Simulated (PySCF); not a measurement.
**Substituent chemical shifts**

Parent skeleton `[CH2:1]1[CH2:2][CH2:3]1`; one hydrogen on atom 1 is replaced by X. Hydrogens on one atom are averaged.

PySCF 2.14 calculation with coordinates at the PBE0-D3(BJ)/def2-SVP level and PBE0/pcSseg-1 with gauge-including orbitals; one averaged value for each set of equivalent atoms, no solvent model, no relativistic terms, one conformer.

Referencing at the same level of theory: 13C and 1H against TMS.

Parent (X = H): C1 -1.4, C2/C3 -1.4, H(C1) 0.26, H(C2)/H(C3) 0.26 ppm. Effects are Δδ = δ(X) − δ(H), positive for deshielding.

Q: Order these by the shift of H(C1), most shielded first.
A. X = CH2NH2
B. X = CF3
C. X = N-pyrrolidinyl
D. X = CONH2
E. X = SCF3

A: D (+0.45 ppm), A (+0.63 ppm), B (+0.87 ppm), C (+1.40 ppm), E (+1.82 ppm).

Q: Order these by the shift of H(C2)/H(C3), most shielded first.
A. X = SCH3
B. X = CONH2
C. X = N-pyrrolidinyl
D. X = CH2NH2

A: D (-0.09 ppm), C (+0.14 ppm), A (+0.32 ppm), B (+0.51 ppm).

Q: Order these by the shift of C1, most shielded first.
A. X = SCH3
B. X = NHCH3
C. X = N-pyrrolidinyl
D. X = CH2NH2

A: D (+15.9 ppm), A (+19.9 ppm), B (+33.6 ppm), C (+36.4 ppm).

Timing: 8 timed runs behind this (PBE0/pcSseg-1 NMR shielding; inputs of 9 to 21 atoms) took 2.5 to 30 s of wall time each (median 13 s), on one thread of various AMD EPYC and Arm Neoverse processors (where recorded). Some hosts were shared with other jobs.
